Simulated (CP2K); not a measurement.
# OH− (hydroxide): B3LYP/6-31G(d) (spherical functions)

Aim: the energy change on altering one bond length of OH− (hydroxide) at B3LYP/6-31G* (spherical functions), from 2 runs. 

The calculation is run with CP2K 2026.2.

## Step 1: The molecule

OH−: 2 atoms, total charge -1, spin state singlet. As SMILES, `[OH-]`. Geometry: relaxed at PBE0-D4/def2-TZVPD.

Bond lengths: O1–H2 0.964 Å.

## Step 2: The energy at B3LYP/6-31G(d) (spherical functions)

molecule.xyz reads:

```xyz
2

O      0.411800    -0.131800     0.212500
H     -0.411800     0.131800    -0.212500
```

run.inp reads:

```
&GLOBAL
    PROJECT run
    RUN_TYPE ENERGY
    PRINT_LEVEL MEDIUM
&END GLOBAL

&FORCE_EVAL
    METHOD Quickstep
    &DFT
        BASIS_SET_FILE_NAME ./6_31gs.basis
        POTENTIAL_FILE_NAME POTENTIAL
        CHARGE -1
        MULTIPLICITY 1
        &QS
            METHOD GAPW
            EPS_DEFAULT 1.0E-10
        &END QS
        &MGRID
            CUTOFF 280
            REL_CUTOFF 50
            NGRIDS 4
        &END MGRID
        &POISSON
            PERIODIC NONE
            POISSON_SOLVER WAVELET
        &END POISSON
        &SCF
            SCF_GUESS ATOMIC
            EPS_SCF 1.0E-07
            MAX_SCF 150
            ADDED_MOS 3
            &DIAGONALIZATION
                ALGORITHM STANDARD
            &END DIAGONALIZATION
            &MIXING
                METHOD DIRECT_P_MIXING
                ALPHA 0.4
            &END MIXING
        &END SCF
        &XC
            &XC_FUNCTIONAL
                &HYB_GGA_XC_B3LYP
                &END HYB_GGA_XC_B3LYP
            &END XC_FUNCTIONAL
            &HF
                FRACTION 0.2
                &SCREENING
                    EPS_SCHWARZ 1.0E-10
                    SCREEN_ON_INITIAL_P F
                &END SCREENING
                &INTERACTION_POTENTIAL
                    POTENTIAL_TYPE COULOMB
                &END INTERACTION_POTENTIAL
                &MEMORY
                    MAX_MEMORY 1050
                &END MEMORY
            &END HF
        &END XC
        &PRINT
            &MOMENTS
                PERIODIC F
                REFERENCE COM
                MAX_MOMENT 1
            &END MOMENTS
            &MO ON
                ENERGIES T
                OCCUPATION_NUMBERS T
                NDIGITS 6
                &EACH
                    QS_SCF 0
                &END EACH
                ADD_LAST NUMERIC
            &END MO
            &LOWDIN ON
            &END LOWDIN
            &HIRSHFELD OFF
            &END HIRSHFELD
            &MO_MOLDEN ON
                NDIGITS 8
            &END MO_MOLDEN
        &END PRINT
    &END DFT
    &SUBSYS
        &CELL
            ABC [angstrom] 10.8 10.8 10.8
            PERIODIC NONE
        &END CELL
        &TOPOLOGY
            COORD_FILE_NAME molecule.xyz
            COORD_FILE_FORMAT XYZ
            &CENTER_COORDINATES
            &END CENTER_COORDINATES
        &END TOPOLOGY
        &KIND O
            BASIS_SET 6-31Gs
            POTENTIAL ALL
            LEBEDEV_GRID 194
            RADIAL_GRID 100
        &END KIND
        &KIND H
            BASIS_SET 6-31Gs
            POTENTIAL ALL
            LEBEDEV_GRID 194
            RADIAL_GRID 100
        &END KIND
    &END SUBSYS
&END FORCE_EVAL
```

Command:

```console
$ OMP_NUM_THREADS=1 cp2k.psmp -i run.inp > run.out 2>&1
```

The program printed:

```text
CP2K| version string:                                       CP2K version 2026.2
 CP2K| Input file name                                                   run.inp

 GLOBAL| Basis set file name                                      ./6_31gs.basis
 GLOBAL| Potential file name                                           POTENTIAL
 GLOBAL| Coordinate file name                                       molecule.xyz
 GLOBAL| Method name                                                        CP2K
 GLOBAL| Project name                                                        run
 GLOBAL| Run type                                                         ENERGY
 GLOBAL| FFT library                                                       FFTW3
 GLOBAL| Diagonalization library                                       ScaLAPACK
 GLOBAL| Global print level                                               MEDIUM
 GLOBAL| Total number of message passing processes                             1
 GLOBAL| Number of threads for this process                                    1
 GLOBAL| CPU model name                                                  UNKNOWN

 CELL| Volume [angstrom^3]:                                          1259.712000
 CELL| Vector a [angstrom]:      10.800     0.000     0.000   |a| =    10.800000
 CELL| Vector b [angstrom]:       0.000    10.800     0.000   |b| =    10.800000
 CELL| Vector c [angstrom]:       0.000     0.000    10.800   |c| =    10.800000
 CELL| Angle (b,c), alpha [degree]:                                    90.000000
 CELL| Angle (a,c), beta  [degree]:                                    90.000000
 CELL| Angle (a,b), gamma [degree]:                                    90.000000
 CELL| Numerically orthorhombic:                                             YES
 CELL| Periodicity                                                          NONE

 GENERATE|  Preliminary Number of Bonds generated:                             0
 GENERATE|  Achieved consistency in connectivity generation.

 DFT| Spin restricted Kohn-Sham (RKS) calculation                            RKS
 DFT| Multiplicity                                                             1
 DFT| Number of spin states                                                    1
 DFT| Charge                                                                  -1
 DFT| Self-interaction correction (SIC)                                       NO
 DFT| Cutoffs: density                                              1.000000E-10
 DFT|          gradient                                             1.000000E-10
 DFT|          tau                                                  1.000000E-10
 DFT|          cutoff_smoothing_range                               0.000000E+00
 DFT| XC density smoothing                                                  NONE
 DFT| XC derivatives                                                          PW

 FUNCTIONAL| HYB_GGA_XC_B3LYP:
 FUNCTIONAL| {scale=1.000, spin-unpolarized}

 QS| Method:                                                                GAPW
 QS| Density plane wave grid type                        NON-SPHERICAL FULLSPACE
 QS| Number of grid levels:                                                    4
 QS| Density cutoff [a.u.]:                                                140.0
 QS| Multi grid cutoff [a.u.]: 1) grid level                               140.0
 QS|                           2) grid level                                46.7
 QS|                           3) grid level                                15.6
 QS|                           4) grid level                                 5.2
 QS| Grid level progression factor:                                          3.0
 QS| Relative density cutoff [a.u.]:                                        25.0
 QS| Interaction thresholds: eps_pgf_orb:                                1.0E-05
 QS|                         eps_filter_matrix:                          0.0E+00
 QS|                         eps_core_charge:                            1.0E-12
 QS|                         eps_rho_gspace:                             1.0E-10
 QS|                         eps_rho_rspace:                             1.0E-10
 QS|                         eps_gvg_rspace:                             1.0E-05
 QS|                         eps_ppl:                                    1.0E-02
 QS|                         eps_ppnl:                                   1.0E-07
 QS| GAPW|      One center basis from orbital basis primitives
 QS| GAPW|                   eps_fit:                                    1.0E-04
 QS| GAPW|                   eps_iso:                                    1.0E-12
 QS| GAPW|                   eps_svd:                                    1.0E-08
 QS| GAPW|                   eps_cpc:                                    1.0E-10
 QS| GAPW|   atom-r-grid: quadrature:                                     GC_LOG
 QS| GAPW|      atom-s-grid:  max l :                                          4
 QS| GAPW|      max_l_rho0 :                                                   2

 ATOMIC KIND INFORMATION

  1. Atomic kind: O                                     Number of atoms:       1

     Orbital Basis Set                                                    6-31Gs

       Number of orbital shell sets:                                           4
       Number of orbital shells:                                               6
       Number of primitive Cartesian functions:                               11
[... 135 lines left out ...]
 Number of electrons:                                                         10
 Number of occupied orbitals:                                                  5
 Number of molecular orbitals:                                                 8

 Number of orbital functions:                                                 16
 Number of independent orbital functions:                                     16

 SCF WAVEFUNCTION OPTIMIZATION

  Step     Update method      Time    Convergence         Total energy    Change
  ------------------------------------------------------------------------------

     1 P_Mix/Diag. 0.40E+00    1.8     0.55384464       -79.9694115593 -8.00E+01
     2 P_Mix/Diag. 0.40E+00    1.3     0.35079892       -78.2780951070  1.69E+00
     3 P_Mix/Diag. 0.40E+00    1.3     0.19412296       -77.2552507154  1.02E+00
     4 P_Mix/Diag. 0.40E+00    1.3     0.10363835       -76.6400806763  6.15E-01
     5 P_Mix/Diag. 0.40E+00    1.3     0.05463686       -76.2706155781  3.69E-01
     6 DIIS/Diag.  0.53E-02    1.3     0.02912112       -76.0488465663  2.22E-01
     7 DIIS/Diag.  0.33E-03    1.3     0.00005150       -75.7161318679  3.33E-01
     8 DIIS/Diag.  0.23E-03    1.3     0.00065528       -75.7161318941 -2.62E-08
     9 DIIS/Diag.  0.53E-03    1.3     0.00041893       -75.7161318710  2.31E-08
    10 DIIS/Diag.  0.73E-05    1.3     0.00000684       -75.7161319389 -6.79E-08
    11 DIIS/Diag.  0.13E-05    1.3     0.00000059       -75.7161319389 -1.53E-11
    12 DIIS/Diag.  0.37E-06    1.3     0.00000015       -75.7161319389 -3.98E-13
    13 DIIS/Diag.  0.13E-07    1.3     2.9802E-09       -75.7161319389 -4.26E-14

  *** SCF run converged in    13 steps ***

  Electronic density on regular grids:         -8.0239761950        1.9760238050
  Core density on regular grids:                9.0000000000        0.0000000000
  Hard and soft densities (Lebedev):          -12.2248463527      -10.2488226593
  Total Rho_soft + Rho1_hard - Rho1_soft       -9.9999998883
  Total charge density (r-space):              -0.9999998883
  Total Rho_soft + Rho0_soft (g-space):        -1.0000007582

  Overlap energy of the core charge distribution:               0.00000004666623
  Self energy of the core charge distribution:                -74.32059418673794
  Core Hamiltonian energy:                                     -5.65252418345003
  Hartree energy:                                              21.47011196798810
  Exchange-correlation energy:                                 -3.45395705608417
  Hartree-Fock Exchange energy:                                -1.77744534772823

  GAPW| Exc from hard and soft atomic rho1:                    -4.05052837435101
  GAPW| local Eh = 1 center integrals:                         -7.93119480519522

  Total energy:                                               -75.71613193889226

 MO| EIGENVALUES AND OCCUPATION NUMBERS
 MO|
 MO|  Index      Eigenvalue [a.u.]        Eigenvalue [eV]             Occupation
 MO|      1             -18.654062            -507.602854               2.000000
 MO|      2              -0.483512             -13.157033               2.000000
 MO|      3               0.010892               0.296382               2.000000
[... 4 lines of this table left out ...]
 MO|      8               1.305854              35.534092               0.000000
 MO| Sum:                                                              10.000000
 MO| E(Fermi):            0.165543 a.u.          4.504651 eV
 MO| Band gap:            0.255867 a.u.          6.962496 eV

 !-----------------------------------------------------------------------------!
                     Mulliken Population Analysis

 #  Atom  Element  Kind  Atomic population                           Net charge
       1     O        1          9.171987                             -1.171987
       2     H        2          0.828013                              0.171987
 # Total charge                             10.000000                 -1.000000

 !-----------------------------------------------------------------------------!

 LOWDIN POPULATION ANALYSIS

 #  Atom  Element  Kind  Atomic population                           Net charge
       1     O        1          9.148348                             -1.148348
       2     H        2          0.851652                              0.148348
 # Total charge                             10.000000                 -1.000000

 ELECTRIC/MAGNETIC MOMENTS
  Reference Point [Bohr]             10.89047157      9.98497699     10.55849021
  Charges
    Electronic=    -10.00000000    Core=     9.00000000    Total=    -1.00000000
  Dipoles are based on the traditional operator.
  Dipole moment [Debye]
    X= -0.8704221E+00 Y=  0.2786883E+00 Z= -0.4492101E+00  Total=      1.0183769

 ENERGY| Total FORCE_EVAL ( QS ) energy [hartree]            -75.716131938892261

 MEMORY| Estimated peak process memory [MiB]                                 713

 -------------------------------------------------------------------------------
 ----                             MULTIGRID INFO                            ----
 -------------------------------------------------------------------------------
 count for grid        1:           1334          cutoff [a.u.]          140.00
 count for grid        2:            175          cutoff [a.u.]           46.67
 count for grid        3:             47          cutoff [a.u.]           15.56
 count for grid        4:              4          cutoff [a.u.]            5.19
 total gridlevel count  :           1560

 -------------------------------------------------------------------------------
 -                                                                             -
 -                                T I M I N G                                  -
 -                                                                             -
 -------------------------------------------------------------------------------
 SUBROUTINE                       CALLS  ASD         SELF TIME        TOTAL TIME
                                MAXIMUM       AVERAGE  MAXIMUM  AVERAGE  MAXIMUM
 CP2K                                 1  1.0    0.016    0.016   17.706   17.706
 qs_energies                          1  2.0    0.000    0.000   17.297   17.297
 scf_env_do_scf                       1  3.0    0.000    0.000   17.119   17.119
 scf_env_do_scf_inner_loop           13  4.0    0.001    0.001   17.119   17.119
 qs_ks_update_qs_env                 13  5.0    0.000    0.000   15.668   15.668
 rebuild_ks_matrix                   13  6.0    0.000    0.000   15.668   15.668
 qs_ks_build_kohn_sham_matrix        13  7.0    0.002    0.002   15.668   15.668
 fft_wrap_pw1pw2                    265 10.1    0.004    0.004    8.854    8.854
 fft_wrap_pw1pw2_140                184 11.4    0.059    0.059    8.704    8.704
 qs_vxc_create                       13  8.0    0.000    0.000    8.037    8.037
 xc_vxc_pw_create                    13  9.0    0.104    0.104    8.036    8.036
 fft3d_s                            266 12.1    5.392    5.392    5.400    5.400
 xc_rho_set_and_dset_create          13 10.0    0.067    0.067    4.937    4.937
 pw_poisson_solve                    13  8.0    0.157    0.157    4.160    4.160
 xc_pw_derive                        78 11.0    0.001    0.001    4.021    4.021
 -------------------------------------------------------------------------------

 -------------------------------------------------------------------------------
```

Run time: 18 s. Hardware: 1 thread of Arm Neoverse V1, shared host; peak memory 0.75 GiB.

(Part 1 of 2 ends here.)
